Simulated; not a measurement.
C3H4, charge -1, doublet, at the geometry of the source list (a state made from the parent by changing its charge; the spin is typed, not shown lowest) (a gas-phase anion, which may not be bound at this level); CCSD(T)/def2-SVP.

Here is a job for the program.
Input:
```yaml
crystal:
  periodic: [false, false, false]
  atoms:
    - {symbol: C, position_ang: [-0.93900000, -0.09200000, -0.12490000]}
    - {symbol: C, position_ang: [0.48700000, 0.04770000, 0.06480000]}
    - {symbol: C, position_ang: [1.66740000, 0.16340000, 0.22180000]}
    - {symbol: H, position_ang: [-1.14820000, -0.96760000, -0.73910000]}
    - {symbol: H, position_ang: [-1.33630000, 0.79290000, -0.62170000]}
    - {symbol: H, position_ang: [-1.43260000, -0.20900000, 0.83960000]}
    - {symbol: H, position_ang: [2.70170000, 0.26470000, 0.35940000]}
basis:
  gaussian:
    orbitals: def2-SVP
total_charge: -1
magnetization: {spin_polarized: true, initial_magnetization: 1}
correlation: {method: ccsd_t}
accuracy: high
```

The log (banner, timings and long lists left out):

```
Functional definition: HF
1418 factors; integrals over basis functions are off by at most 2.9e-9 eV
mean field evaluation 1: about -3144.0700 eV, gradient 1.5e1 eV
mean field evaluation 2: about -3144.0771 eV, gradient 1.5e1 eV
mean field evaluation 4: about -3145.7273 eV, gradient 3.4e0 eV
mean field evaluation 8: about -3145.8283 eV, gradient 5.3e-2 eV
mean field evaluation 16: about -3144.0700 eV, gradient 1.5e1 eV
mean field evaluation 32: about -3145.5024 eV, gradient 2.0e0 eV
mean field evaluation 64: about -3145.6410 eV, gradient 5.0e-3 eV
mean field evaluation 96: about -3145.5169 eV, gradient 1.7e0 eV
mean field evaluation 128: about -3145.6410 eV, gradient 1.1e-1 eV
mean field evaluation 160: about -3145.6398 eV, gradient 1.3e-2 eV
mean field evaluation 192: about -3143.2188 eV, gradient 7.7e-4 eV
mean field evaluation 224: about -3144.9949 eV, gradient 2.5e-2 eV
mean field evaluation 256: about -3145.6413 eV, gradient 6.6e-2 eV
mean field evaluation 288: about -3144.1327 eV, gradient 2.3e0 eV
mean field evaluation 320: about -3145.6349 eV, gradient 3.0e-2 eV
mean field -3145.82837716 eV, -115.6070605417 hartree, gradient 2.0e-8 eV, S^2 0.755204; 16 other end points of the search recorded, 0 dependent functions left out
determinant -3145.82837716 eV, -115.6070605417 hartree, with singles and doubles -3157.76658582 eV, -116.0457816178 hartree
determinant -3145.64106677 eV, -115.6001770116 hartree, with singles and doubles -3157.41251347 eV, -116.0327696991 hartree
determinant -3145.64098953 eV, -115.6001741732 hartree, with singles and doubles -3157.41238606 eV, -116.0327650168 hartree
determinant -3145.63966195 eV, -115.6001253855 hartree, with singles and doubles -3157.41088896 eV, -116.0327099995 hartree
determinant -3145.59171703 eV, -115.5983634422 hartree, with singles and doubles -3157.50167326 eV, -116.0360462606 hartree
determinant -3145.59144105 eV, -115.5983533003 hartree, with singles and doubles -3157.50144460 eV, -116.0360378576 hartree
determinant -3145.23050899 eV, -115.5850892914 hartree, with singles and doubles -3156.81518479 eV, -116.0108182750 hartree
determinant -3145.16340019 eV, -115.5826230886 hartree, with singles and doubles -3157.17455588 eV, -116.0240249187 hartree
determinant -3144.99492638 eV, -115.5764317904 hartree, with singles and doubles -3157.01547889 eV, -116.0181789474 hartree
determinant -3143.21881628 eV, -115.5111609480 hartree, with singles and doubles -3155.26834490 eV, -115.9539729573 hartree
[...]
determinant -3145.64106677 eV, -115.6001770116 hartree, with singles and doubles -3157.41183759 eV, -116.0327448607 hartree
determinant -3145.64098953 eV, -115.6001741732 hartree, with singles and doubles -3157.41176532 eV, -116.0327422048 hartree
determinant -3145.63966195 eV, -115.6001253855 hartree, with singles and doubles -3157.41185258 eV, -116.0327454115 hartree
determinant -3145.59171703 eV, -115.5983634422 hartree, with singles and doubles -3157.40334440 eV, -116.0324327419 hartree
determinant -3145.59144105 eV, -115.5983533003 hartree, with singles and doubles -3157.40323482 eV, -116.0324287147 hartree
3 core orbitals not correlated
reference -3145.82837716 eV, -115.6070605417 hartree; 9, 8 occupied and 50, 51 virtual orbitals, 1418 factors
second order -11.17757040 eV of doubles, -0.00000000 eV of singles
cycle   1  -11.93849808 eV  change   -2.7e-6 eV  update   2.6e-6
cycle   2  -11.93849848 eV  change   -4.0e-7 eV  update   1.6e-6
cycle   3  -11.93849775 eV  change    7.3e-7 eV  update   1.0e-6
cycle   4  -11.93849680 eV  change    9.5e-7 eV  update   6.8e-7
cycle   5  -11.93849691 eV  change   -1.1e-7 eV  update   5.6e-7
cycle   6  -11.93849770 eV  change   -7.9e-7 eV  update   4.8e-7
cycle   7  -11.93849779 eV  change   -8.3e-8 eV  update   3.6e-7
cycle   8  -11.93849757 eV  change    2.2e-7 eV  update   2.4e-7
cycle   9  -11.93849733 eV  change    2.4e-7 eV  update   1.7e-7
cycle  10  -11.93849734 eV  change   -7.6e-9 eV  update   1.2e-7
cycle  11  -11.93849728 eV  change    6.0e-8 eV  update   9.4e-8
cycle  12  -11.93849729 eV  change   -8.7e-9 eV  update   6.7e-8
cycle  13  -11.93849732 eV  change   -3.7e-8 eV  update   4.5e-8
cycle  14  -11.93849730 eV  change    1.9e-8 eV  update   3.2e-8
cycle  15  -11.93849711 eV  change    1.9e-7 eV  update   1.6e-7
cycle  16  -11.93849712 eV  change   -1.4e-8 eV  update   5.1e-8
cycle  17  -11.93849713 eV  change   -8.2e-9 eV  update   1.6e-8
cycle  18  -11.93849713 eV  change   -2.3e-9 eV  update   5.4e-9
cycle  19  -11.93849714 eV  change   -1.8e-9 eV  update   2.1e-9
cycle  20  -11.93849714 eV  change  -1.7e-10 eV  update  9.5e-10
perturbative correction -0.47416309 eV, -0.0174251723 hartree
Total energy: -3158.24103739 eV, -116.0632173915 hartree
```
